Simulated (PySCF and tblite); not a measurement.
The numbers below are computed, except where a source is named.
C3H8O, numbered as in [CH3:1][CH2:2][O:3][CH3:4].

Geometries PBE0-D3(BJ)/def2-SVP; weights from CAM-B3LYP-D3(BJ)/def2-TZVP energies and GFN2-xTB thermal corrections, with symmetry numbers and mirror pairs. Conformers within 3 kcal/mol (GFN2-xTB free energy) were kept, 8 at most. GIAO shieldings: WP04/pcSseg-2. Shifts are against TMS (¹H), TMS (¹³C) at the same level. Codes: tblite and PySCF.

Torsions listed: C1–C2–O3–C4. Of a mirror pair one member is shown.

```json
{"conformer": "1", "shape": "180°", "symmetry": "Cs", "E(GFN2) kcal/mol": "0.02", "E(DFT) kcal/mol": "0.00"}
{"conformer": "2", "shape": "73°", "symmetry": "C1 (pair)", "E(GFN2) kcal/mol": "0.00", "E(DFT) kcal/mol": "1.40"}
```

(1) How much do the weights at 298.15 K and the averaged shift of H2 depend on how the conformers are weighted?

Answers

(1) 
```json
{"weighting": "DFT energy with thermal terms, symmetry and mirror images (full scheme)", "1 (%)": "88", "2 (%)": "12", "δ (ppm)": "3.16", "rms dipole (D)": "1.15"}
{"weighting": "DFT energy with symmetry and mirror images", "1 (%)": "84", "2 (%)": "16", "δ (ppm)": "3.17", "rms dipole (D)": "1.15"}
{"weighting": "bare DFT energy", "1 (%)": "91", "2 (%)": "9", "δ (ppm)": "3.16", "rms dipole (D)": "1.14"}
{"weighting": "GFN2-xTB energy with symmetry and mirror images", "1 (%)": "33", "2 (%)": "67", "δ (ppm)": "3.30", "rms dipole (D)": "1.22"}
{"weighting": "GFN2-xTB free energy", "1 (%)": "40", "2 (%)": "60", "δ (ppm)": "3.28", "rms dipole (D)": "1.21"}
{"weighting": "leading conformer alone", "1 (%)": "100", "2 (%)": "0", "δ (ppm)": "3.14", "rms dipole (D)": "1.13"}
{"weighting": "equal weights", "1 (%)": "50", "2 (%)": "50", "δ (ppm)": "3.25", "rms dipole (D)": "1.20"}
{"weighting": "full scheme, search stopped after three starts", "1 (%)": "0", "2 (%)": "100", "δ (ppm)": "3.37", "rms dipole (D)": "1.27"}
```

The largest departure from the full scheme, 0.21 ppm, comes with: full scheme, search stopped after three starts.

The run behind this (12 atoms in its input) took 80 s on one thread of Arm Neoverse V2. The host was shared, so the time is rough.
